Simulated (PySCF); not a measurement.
Isomers of C5H7Cl.

All values: PBE0/pcSseg-1 (PySCF) at GFN2-xTB geometries, gas phase, one conformer each.

(1) Rank by the lowest Hirshfeld charge on any atom, highest value first.
A. 1-chlorobicyclo[1.1.1.]pentane (`ClC12CC(C1)C2`)
B. `[CH3:1]/[CH:2]=[CH:3]/[CH:4]=[CH:5]\[Cl:6]` with C2–C3–C4–C5 180°
C. `[Cl:1][C:2]1=[CH:3][CH2:4][CH2:5][CH2:6]1` with C2–C3–C4–C5 11°, C3–C4–C5–C6 -18°, C4–C5–C6–C2 17°, Cl1–C2–C6–C5 170° (1-chlorocyclopentene)
D. `C[C@]1(Cl)C=CC1`

(2) Rank by HOMO–LUMO gap, highest first.
A. `ClC12CC(C1)C2` (1-chlorobicyclo[1.1.1.]pentane)
B. `C[C@@]12C[C@@H]1[C@@H]2Cl`
C. `Cl[C@@H]1CC12CC2`
D. `C[C@]1(Cl)C=CC1`
E. `C1C(=C)[C@H](Cl)C1`
F. `[CH2:1]=[CH:2][CH2:3][C:4](=[CH2:5])[Cl:6]` with C1–C2–C3–C4 -119°, C2–C3–C4–C5 109°

(3) Rank by the lowest IAO charge on any atom, highest value first.
A. `C=C1CC[C@H]1Cl`
B. `[CH2:1]=[C:2]=[CH:3][CH2:4][CH2:5][Cl:6]` with C2–C3–C4–C5 -116°, C3–C4–C5–Cl6 64°
C. `Cl[C@@H]1CC12CC2`
D. `[Cl:1][C:2]1=[CH:3][CH2:4][CH2:5][CH2:6]1` with C2–C3–C4–C5 11°, C3–C4–C5–C6 -18°, C4–C5–C6–C2 17°, Cl1–C2–C6–C5 170°
E. `C[C@]1(Cl)C=CC1`

Results:

(1) C (-0.076 e), A (-0.088 e), B (-0.113 e), D (-0.127 e).

(2) A (9.63 eV), B (8.79 eV), C (8.62 eV), D (7.44 eV), F (7.12 eV), E (6.99 eV).

(3) D (-0.270 e), C (-0.291 e), A (-0.324 e), B (-0.364 e), E (-0.423 e).

All values together:

```tsv
SMILES	μ (D)	HOMO (eV)	LUMO (eV)	lowest IAO charge (e)	highest IAO charge (e)	lowest Hirshfeld charge (e)	highest Hirshfeld charge (e)
C=C1CC[C@H]1Cl	2.19	-7.51	-0.52	-0.324 (C)	+0.166 (H)	-0.106 (C)	+0.051 (H)
ClC12CC(C1)C2	2.23	-8.22	1.42	-0.259 (C)	+0.144 (H)	-0.088 (Cl)	+0.050 (H)
C=C=CCCCl	2.01	-7.45	0.23	-0.364 (C)	+0.174 (H)	-0.115 (C)	+0.059 (H)
ClC1=CCCC1	1.90	-6.89	0.33	-0.270 (C)	+0.160 (H)	-0.076 (C)	+0.052 (H)
Cl[C@@H]1CC12CC2	2.07	-7.65	0.97	-0.291 (C)	+0.166 (H)	-0.090 (C)	+0.053 (H)
C[C@@]12C[C@@H]1[C@@H]2Cl	3.10	-7.49	1.30	-0.428 (C)	+0.163 (H)	-0.109 (C)	+0.062 (H)
C=CCC(=C)Cl	1.53	-7.37	-0.24	-0.338 (C)	+0.167 (H)	-0.117 (C)	+0.054 (H)
CCC1=C(Cl)C1	1.72	-6.81	0.37	-0.414 (C)	+0.156 (H)	-0.113 (C)	+0.052 (H)
C/C=C/C=C\Cl	1.92	-6.51	-0.91	-0.424 (C)	+0.171 (H)	-0.113 (C)	+0.055 (H)
C[C@]1(Cl)C=CC1	2.23	-7.60	-0.16	-0.423 (C)	+0.154 (H)	-0.127 (C)	+0.055 (C/H)
ClC[C@@H]1C=CC1	2.04	-7.56	0.00	-0.265 (C)	+0.162 (H)	-0.082 (Cl)	+0.051 (H)
```

Conformers: `[CH2:1]=[C:2]=[CH:3][CH2:4][CH2:5][Cl:6]` with C2–C3–C4–C5 -116°, C3–C4–C5–Cl6 64°; `[Cl:1][C:2]1=[CH:3][CH2:4][CH2:5][CH2:6]1` with C2–C3–C4–C5 11°, C3–C4–C5–C6 -18°, C4–C5–C6–C2 17°, Cl1–C2–C6–C5 170°; `[CH2:1]=[CH:2][CH2:3][C:4](=[CH2:5])[Cl:6]` with C1–C2–C3–C4 -119°, C2–C3–C4–C5 109°; `[CH3:1][CH2:2][C:3]1=[C:4]([Cl:5])[CH2:6]1` with C1–C2–C3–C4 0°; `[CH3:1]/[CH:2]=[CH:3]/[CH:4]=[CH:5]\[Cl:6]` with C2–C3–C4–C5 180°; `[Cl:1][CH2:2][C@@H:3]1[CH:4]=[CH:5][CH2:6]1` with Cl1–C2–C3–C4 170°.

Time and hardware: 11 timed runs behind this (PBE0/pcSseg-1 NMR shielding; inputs of 13 atoms) took 11 to 18 s of wall time each (median 14 s), on one thread of various Arm Neoverse and Intel Xeon processors (where recorded). Some hosts were shared, so the times are rough.
